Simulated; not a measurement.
# What a trial cell of Sc2Te relaxes into

The calculation used DFT PBE, scalar-relativistic, plane waves, PAW. Cutoff 420 eV, Γ-centred k mesh, Gaussian smearing, no spin polarisation in the final step.

The start puts Sc2Te on the marcasite structure type (Pnnm, No. 58), with Te in place of Fe, Sc in place of S, at a guessed volume.

```
CELL_PARAMETERS angstrom
5.19755 0.00000 0.00000
0.00000 6.34357 0.00000
0.00000 0.00000 3.96008
ATOMIC_POSITIONS crystal
Sc 0.20040 0.37870 0.00000
Sc 0.79960 0.62130 0.00000
Sc 0.70040 0.12130 0.50000
Sc 0.29960 0.87870 0.50000
Te 0.00000 0.00000 0.00000
Te 0.50000 0.50000 0.50000
```

Cell and atoms relax at zero pressure; the relaxation can't lower the symmetry of the start. After a coarse first stage the cell is made exact in the group found at 0.06 Å.

Energies over the elements count from the elements' standard structures at the same level, with no empirical corrections.

Q: What does it relax into?

A: It keeps Pnnm (No. 58). The result has the CaCl2 structure. Conventional cell: a = 6.548 Å, b = 6.594 Å, c = 3.830 Å. Sc has 3 Te at 2.79–2.84 Å and 1 Sc at 3.27 Å; around Te lie 6 Sc at 2.79–2.84 Å.

```
Sc Te
1.0
     6.54795    0.00000    0.00000
     0.00000    6.59443    0.00000
     0.00000    0.00000    3.82951
Sc Te
4 2
Direct
  0.36882 0.21082 0.00000
  0.63118 0.78918 0.00000
  0.13118 0.71082 0.50000
  0.86882 0.28918 0.50000
  0.00000 0.00000 0.00000
  0.50000 0.50000 0.50000
```

Q: What are its volume, energy, density and gap?

A: The volume per atom is 27.56 Å³, the density is 4.37 g/cm³ and the energy over the elements is -0.44 eV/atom. The gap on the 6×6×10 mesh is 0 eV (a metal).

The final run used a 6×6×10 mesh on its 6-atom cell and 0.10 eV smearing. The k mesh leaves about 4 meV/atom of noise in metals. Spin–orbit coupling is left out. A structure relaxed within its symmetry needn't be a true minimum.

Cost: 3 runs of about 6.5 core-minutes in all, on Intel Xeon Platinum 8259CL (Skylake/Cascade Lake) (shared hosts).